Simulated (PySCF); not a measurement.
# C2H6B radical: open-shell or spin-flip excitations

What do calculations give for the open-shell or spin-flip excitations of C2H6B radical (`B[CH]C`)?

Computed with PySCF 2.14.0 and routines of our own; the level stands in each step. Atoms count from 0.

### Step 1. The starting structure

9 atoms, charge 0, multiplicity 2; geometry from: GFN2-xTB.

### Step 2. Open-shell or spin-flip excitations: unrestricted TDDFT CAM-B3LYP/def2-SVPD

Job settings and geometry (Å):

```
{"job": {"kind": "uabs", "xc": "CAM-B3LYP", "basis": "def2-SVPD", "nstates": 10, "tda": false}, "charge": 0, "multiplicity": 2}
B      1.448051    -0.018997    -0.350202
C      0.214381    -0.210387     0.495802
C     -1.167912     0.122139     0.092358
H      1.392092     0.610130    -1.338379
H      2.466567    -0.496956    -0.021499
H      0.277349    -0.619437     1.499300
H     -1.586768     0.872175     0.770904
H     -1.212320     0.500850    -0.925501
H     -1.817879    -0.753523     0.179276
```

With the program's defaults for keys left out, this is: unrestricted TDDFT CAM-B3LYP/def2-SVPD, vertical, gas phase, core orbitals frozen in the response.

Launch:

```console
OMP_NUM_THREADS=1 python excited_run.py task.json out
```

The driver reads the jobs from task.json and runs them one after another.

What it wrote:

```text
coarse grid: 6984 points
cycle   1  E = -104.4189162871  dE =  6.495e-02  |g| = 1.374e-01  |ddm| = 2.739e+00
cycle   2  E = -104.4320227164  dE = -1.311e-02  |g| = 6.783e-02  |ddm| = 4.497e-01
cycle   3  E = -104.4347308493  dE = -2.708e-03  |g| = 1.929e-02  |ddm| = 1.422e-01
cycle   4  E = -104.4350629887  dE = -3.321e-04  |g| = 6.811e-03  |ddm| = 4.832e-02
cycle   5  E = -104.4351172867  dE = -5.430e-05  |g| = 2.941e-03  |ddm| = 1.557e-02
cycle   6  E = -104.4351327116  dE = -1.542e-05  |g| = 6.955e-04  |ddm| = 1.005e-02
cycle   7  E = -104.4351340959  dE = -1.384e-06  |g| = 2.653e-04  |ddm| = 3.414e-03
final grid: 65856 points
cycle   8  E = -104.4577639576  dE = -1.780e-05  |g| = 1.852e-03  |ddm| = 2.326e-02
cycle   9  E = -104.4577645093  dE = -5.517e-07  |g| = 1.681e-03  |ddm| = 4.890e-03
cycle  10  E = -104.4577659899  dE = -1.481e-06  |g| = 7.250e-05  |ddm| = 2.064e-03
cycle  11  E = -104.4577659997  dE = -9.798e-09  |g| = 4.069e-05  |ddm| = 2.822e-04
cycle  12  E = -104.4577660016  dE = -1.876e-09  |g| = 1.324e-05  |ddm| = 1.124e-04
cycle  13  E = -104.4577660021  dE = -5.171e-10  |g| = 6.467e-06  |ddm| = 5.777e-05
converged SCF energy = -104.4577660021

Static polarisability (au): isotropic 41.648, principal 32.368 39.275 53.300

<S^2> of the reference = 0.7529 (exact 0.7500)

Excitations
state   eV       nm        f      <S^2>   main configurations
  1   3.6942    335.6   0.00039   0.830   Hb->Lb 0.53, H-1b->Lb 0.44
  2   3.7408    331.4   0.00041   0.837   H-1b->Lb 0.52, Hb->Lb 0.44
  3   5.4032    229.5   0.09932   0.822   Ha->La 0.72, H-2b->Lb 0.20
  4   5.6096    221.0   0.05240   0.830   H-2b->Lb 0.64, Ha->La 0.23
  5   6.5098    190.5   0.01046   0.782   Ha->L+1a 0.85
  6   6.7591    183.4   0.01100   1.910   H-1a->La 0.74, H-4b->Lb 0.08
  7   6.9774    177.7   0.00098   1.473   H-4b->Lb 0.51, H-2a->La 0.15, H-1a->La 0.14
  8   7.1915    172.4   0.04875   0.777   H-3b->Lb 0.95
  9   7.3870    167.8   0.00076   1.604   H-2a->La 0.64, H-4b->Lb 0.21
 10   7.5742    163.7   0.00291   0.777   Ha->L+3a 0.85
```

Wall time 13 s (1 thread of Arm Neoverse V1, shared host).

Key values:

```tsv
quantity	value
⟨S²⟩	0.753
```

Löwdin spin populations:

```tsv
atom	value (e)
B0	0.20
C1	0.60
C2	0.08
H3	0.01
H4	0.02
H5	0.04
H6	0.03
H7	0.00
H8	0.03
```

With diffuse functions Löwdin's scheme smears the spin, so small populations can have the wrong sign.

### Step 3. Open-shell or spin-flip excitations: unrestricted TDDFT CAM-B3LYP/def2-SVPD

Job settings and geometry (Å):

```
{"job": {"kind": "uabs", "xc": "CAM-B3LYP", "basis": "def2-SVPD", "nstates": 4, "tda": false, "scf": {"max_cycle": 98}}, "charge": 0, "multiplicity": 2}
B      1.448051    -0.018997    -0.350202
C      0.831216    -0.114692     0.072800
C     -1.167912     0.122139     0.092358
H      1.392092     0.610130    -1.338379
H      2.466567    -0.496956    -0.021499
H      0.277349    -0.619437     1.499300
H     -1.586768     0.872175     0.770904
H     -1.212320     0.500850    -0.925501
H     -1.817879    -0.753523     0.179276
```

With the program's defaults for keys left out, this is: unrestricted TDDFT CAM-B3LYP/def2-SVPD, vertical, gas phase, core orbitals frozen in the response.

What it wrote:

```text
final grid: 65856 points
cycle   1  E = -102.5467704954  dE =  1.828e+00  |g| = 8.423e-01  |ddm| = 1.101e+01
cycle   2  E = -101.8294052932  dE =  7.174e-01  |g| = 1.317e+00  |ddm| = 9.548e+00
cycle   3  E = -102.9148796017  dE = -1.085e+00  |g| = 9.528e-02  |ddm| = 4.610e+00
cycle   4  E = -102.9241359644  dE = -9.256e-03  |g| = 4.938e-02  |ddm| = 4.518e-01
cycle   5  E = -102.9262187674  dE = -2.083e-03  |g| = 1.872e-02  |ddm| = 1.789e-01
cycle   6  E = -102.9271606287  dE = -9.419e-04  |g| = 1.216e-02  |ddm| = 8.565e-02
cycle   7  E = -102.9277331855  dE = -5.726e-04  |g| = 5.013e-03  |ddm| = 1.113e-01
cycle   8  E = -102.9278288843  dE = -9.570e-05  |g| = 2.261e-03  |ddm| = 5.058e-02
cycle   9  E = -102.9278435937  dE = -1.471e-05  |g| = 8.316e-04  |ddm| = 2.096e-02
cycle  10  E = -102.9278453225  dE = -1.729e-06  |g| = 3.221e-04  |ddm| = 6.567e-03
cycle  11  E = -102.9278455326  dE = -2.101e-07  |g| = 1.546e-04  |ddm| = 2.252e-03
cycle  12  E = -102.9278456308  dE = -9.829e-08  |g| = 7.017e-05  |ddm| = 1.462e-03
cycle  13  E = -102.9278456523  dE = -2.145e-08  |g| = 3.175e-05  |ddm| = 5.733e-04
cycle  14  E = -102.9278456568  dE = -4.483e-09  |g| = 1.732e-05  |ddm| = 3.477e-04
cycle  15  E = -102.9278456573  dE = -5.580e-10  |g| = 8.232e-06  |ddm| = 1.286e-04
converged SCF energy = -102.9278456573

Static polarisability (au): isotropic 50.171, principal 29.782 51.880 68.851

<S^2> of the reference = 0.7802 (exact 0.7500)

Excitations
state   eV       nm        f      <S^2>   main configurations
  1   3.2301    383.8   0.00396   0.899   Hb->Lb 0.91
  2   4.0481    306.3   0.11401   0.833   Ha->La 0.92
  3   4.7243    262.4   0.00577   1.811   H-1a->La 0.31, Ha->L+2a 0.26, H-2b->Lb 0.14, Hb->L+1b 0.13
  4   5.2942    234.2   0.00097   1.043   H-1b->Lb 0.84
```

It took 13 s on 1 thread of Arm Neoverse V1, shared host.

It converged, yet the result is unsound: one atom of the first bond was moved so that the bond is 0.5 times as long.

### Step 4. Open-shell or spin-flip excitations: unrestricted TDA revPBE/def2-SVPD

Job settings and geometry (Å):

```
{"job": {"kind": "uabs", "xc": "revPBE", "basis": "def2-SVPD", "nstates": 4, "tda": true, "scf": {"conv": 1e-11, "fallback": true}}, "charge": 0, "multiplicity": 2}
B      1.448051    -0.018997    -0.350202
C      0.214381    -0.210387     0.495802
C     -1.167912     0.122139     0.092358
H      1.392092     0.610130    -1.338379
H      2.466567    -0.496956    -0.021499
H      0.277349    -0.619437     1.499300
H     -1.586768     0.872175     0.770904
H     -1.212320     0.500850    -0.925501
H     -1.817879    -0.753523     0.179276
```

Method: unrestricted TDA revPBE/def2-SVPD, vertical, gas phase, core orbitals frozen in the response.

What it wrote:

```text
final grid: 65856 points
cycle   1  E = -104.4538667115  dE = -4.961e-02  |g| = 2.408e-01  |ddm| = 2.735e+00
cycle   2  E = -104.4411251911  dE =  1.274e-02  |g| = 2.946e-01  |ddm| = 8.409e-01
cycle   3  E = -104.4947835602  dE = -5.366e-02  |g| = 3.194e-02  |ddm| = 4.080e-01
cycle   4  E = -104.4952243225  dE = -4.408e-04  |g| = 1.863e-02  |ddm| = 8.561e-02
cycle   5  E = -104.4954488713  dE = -2.245e-04  |g| = 4.888e-03  |ddm| = 3.356e-02
cycle   6  E = -104.4954611851  dE = -1.231e-05  |g| = 1.795e-03  |ddm| = 8.831e-03
cycle   7  E = -104.4954630124  dE = -1.827e-06  |g| = 6.282e-04  |ddm| = 3.522e-03
cycle   8  E = -104.4954632481  dE = -2.358e-07  |g| = 1.373e-04  |ddm| = 1.131e-03
cycle   9  E = -104.4954632626  dE = -1.449e-08  |g| = 3.220e-05  |ddm| = 3.596e-04
cycle  10  E = -104.4954632635  dE = -8.974e-10  |g| = 7.169e-06  |ddm| = 8.082e-05
cycle  11  E = -104.4954632636  dE = -4.366e-11  |g| = 3.267e-06  |ddm| = 2.085e-05
cycle  12  E = -104.4954632636  dE = -5.201e-12  |g| = 1.946e-06  |ddm| = 7.719e-06
converged SCF energy = -104.4954632636

Static polarisability (au): isotropic 43.418, principal 32.961 40.457 56.837

<S^2> of the reference = 0.7531 (exact 0.7500)

Excitations
state   eV       nm        f      <S^2>   main configurations
  1   3.0725    403.5   0.00095   0.785   Hb->Lb 0.99
  2   3.4468    359.7   0.00059   0.766   H-1b->Lb 1.00
  3   4.9640    249.8   0.00416   0.779   H-2b->Lb 0.92
  4   5.3737    230.7   0.16351   0.771   Ha->La 0.86
```

Run time: 9.3 s. Hardware: 1 thread of Arm Neoverse V1, shared host.

From this job:

```tsv
quantity	value
⟨S²⟩	0.753
```

### Step 5. Outcome

| quantity | value |
| --- | --- |
| lowest and brightest state of nearly pure spin, of 10 (step 2, unrestricted TDDFT CAM-B3LYP/def2-SVPD) | 3.69 eV; 5.40 eV, f = 0.099 |
| lowest and brightest state of nearly pure spin, of 4 (step 4, unrestricted TDA revPBE/def2-SVPD) | 3.07 eV; 5.37 eV, f = 0.164 |
| runs | 0 failed, 1 ended on unsound input |

In words: States whose ⟨S²⟩ lies well above the reference's are mixtures of spin states, an artefact of the unrestricted response, and are left out of the summary. The lowest state of nearly pure spin runs from 3.07 to 3.69 eV over the runs.
